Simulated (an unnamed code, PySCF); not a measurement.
Pulling on the C1–S2 bond in CH4S (SMILES CS) (multiplicity 1 held, fragments rigid). Energies count from the point at 1.823 Å.
Geometry at that point (charge 0, multiplicity 1):
```xyz
6

C     -1.06958    -0.43496     0.07831
S      0.58509     0.31877    -0.05436
H     -1.21400    -0.90357     1.04945
H     -1.78307     0.38051    -0.02709
H     -1.24093    -1.15564    -0.71845
H      1.29399    -0.81181     0.09604
```

Unrestricted levels (U-) break spin symmetry where that is lower. Active spaces are followed from a long bond inwards. Left out are points that failed, MP2 points that dive below the minimum, coupled-cluster points behind a jump of the amplitudes or a sharp parting from full CI or MRCI, small-basis points behind a change of solution, and semi-empirical points at long bonds. Levels need not reach the same state.

Frozen-core correlation. Rows in 3-21G carry no dispersion term and start afresh at each structure.

Programs: unnamed code (Gaussian basis) for Hartree–Fock, density functionals and correlated methods; PySCF for 3-21G rows. Values without a source in brackets are computed.

Energies in kcal/mol.

```tsv
R (Å)	R-HF/3-21G	U-r2SCAN/cc-pV(T+d)Z	SC-NEVPT2 on CASSCF(4,3)/cc-pV(T+d)Z	FIC-MRCISD+Q on CASSCF(4,3)/cc-pV(T+d)Z
1.458	78.7	55.1	56.5	58.2
1.641	18.0	9.5	11.2	10.4
1.823	0.0	0.0	0.0	0.0
2.005	1.7	6.2	5.2	6.0
2.188	12.6	18.7	17.1	18.3
2.461	35.6	40.1	37.8	38.8
2.735	59.7	59.0	55.5	55.8
3.190	94.3	73.8	73.5	72.7
3.646	120.2	78.9	80.4	79.1
4.193	142.1	81.0	82.8	81.3
4.922	left out	81.7	83.4	82.0
5.834	left out	81.9	83.5	82.1
```

Doubts at one or more of the structures used: a restricted determinant that unrestricted orbitals would lower (R-HF/3-21G); a spin-contaminated determinant (U-r2SCAN/cc-pV(T+d)Z); active orbitals that take no part (SC-NEVPT2 on CASSCF(4,3)/cc-pV(T+d)Z, FIC-MRCISD+Q on CASSCF(4,3)/cc-pV(T+d)Z).

The unnamed code is a quantum-chemistry and plane-wave program.
